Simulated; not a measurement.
# SiPNH (quartet): inputs that go wrong at a displaced geometry (v1)

3 inputs are run for SiPNH (quartet) as typed; the log has to tell whether the result can be used and what must change.

Method: the settings change from run to run; program: unnamed code, Gaussian basis.

21 further runs of the same task are left out: 1 for a known fault of the program, 8 that didn't finish, 12 set aside as unsound or not needed. Runs told in other sessions of the task aren't counted.

## Step 1: The system

The geometry is a PBE0/def2-TZVP stationary point (not a proven minimum) with its atoms shifted at random (size 0.040 Å).

4 atoms, charge 0, spin multiplicity 4.

Atoms are counted from 1 here; the program's logs count them from 0.

Bond lengths: N1–Si2 1.703 Å, Si2–P3 2.188 Å, P3–H4 1.360 Å. Angles: N1–Si2–P3 111.2°, Si2–P3–H4 95.1°.

## Step 2: Input 1

Input file in.yaml:

```yaml
crystal:
  periodic: [false, false, false]
  atoms:
    - {symbol: N, position_ang: [-0.018634, -0.696993, 1.819569]}
    - {symbol: Si, position_ang: [-0.019468, 0.561712, 0.672263]}
    - {symbol: P, position_ang: [0.028496, -0.226318, -1.368310]}
    - {symbol: H, position_ang: [-0.074281, 0.988687, -1.969645]}
basis:
  gaussian: {orbitals: cc-pVDZ}
magnetization: {spin_polarized: true, initial_magnetization: 4}
correlation: {method: bccd, electrons: valence}
```

Launch:

```bash
$ dft run in.yaml --threads 1 --pin off --events-out ev --progress --plain --max-ram 2393MiB
```

Standard output:

```text
Error: a molecule whose nuclei and cores have a total charge of 37 cannot have a net charge of 0 together with 4 unpaired electrons
```

Run time: 0.03 s. Hardware: 1 thread of Arm Neoverse V2, shared host.

What is wrong: The run was refused. The number of unpaired electrons doesn't fit the electron count. To mend it, make charge and initial_magnetization agree.

## Step 3: Input 2

Input file in.yaml:

```yaml
crystal:
  periodic: [false, false, false]
  atoms:
    - {symbol: N, position_ang: [-0.018634, -0.696993, 1.819569]}
    - {symbol: Si, position_ang: [-0.019468, 0.561712, 0.672263]}
    - {symbol: P, position_ang: [0.028496, -0.226318, -1.368310]}
    - {symbol: H, position_ang: [-0.074281, 0.988687, -1.969645]}
basis:
  gaussian: {orbitals: def2-SVP, point_charges: [{charge: 0.50, position_ang: [4.507, 0.142, -0.847]}]}
correlation: {active_space: {window: {electrons: 5, orbitals: 5}}}
magnetization: {spin_polarized: true, initial_magnetization: 3}
```

The command is unchanged.

Standard output:

```text
Error: invalid value for `correlation.active_space`: it starts from restricted Hartree–Fock orbitals; set hamiltonian.xc: hf without magnetization.spin_polarized
```

Run time: 0.03 s. Hardware: 1 thread of Arm Neoverse V2, shared host.

**Diagnosis.** The run was refused. An active space is asked on unrestricted orbitals. Fix: drop spin_polarized: true.

## Step 4: Input 3

Input file in.yaml:

```yaml
crystal:
  periodic: [false, false, false]
  atoms:
    - {symbol: N, position_ang: [-0.018634, -0.696993, 1.819569]}
    - {symbol: Si, position_ang: [-0.019468, 0.561712, 0.672263]}
    - {symbol: P, position_ang: [0.028496, -0.226318, -1.368310]}
    - {symbol: H, position_ang: [-0.074281, 0.988687, -1.969645]}
basis:
  gaussian: {orbitals: cc-pVDZ}
magnetization: {spin_polarized: false, initial_magnetization: 3}
correlation: {method: sc_nevpt2, electrons: outside_noble_gas}
accuracy: high
scf: {lower_state_search: off}
output: {forces: true}
```

The command is unchanged.

Standard output:

```text
Error: this correlation method needs an active space: name one as the reference
```

It took 0.03 s on 1 thread of Arm Neoverse V2, shared host.

**Diagnosis.** The run was refused. This method needs an active space and has none. Fix: add an active_space block.

## Step 5: Summary

| input | level | ended | cause | time |
| --- | --- | --- | --- | --- |
| 1 | BCCD on UHF/cc-pVDZ | refused | the number of unpaired electrons doesn't fit the electron count | 0.03 s |
| 2 | CASSCF(5,5)/def2-SVP | refused | an active space is asked on unrestricted orbitals | 0.03 s |
| 3 | 'sc_nevpt2'/cc-pVDZ | refused | this method needs an active space and has none | 0.03 s |

3 refused.
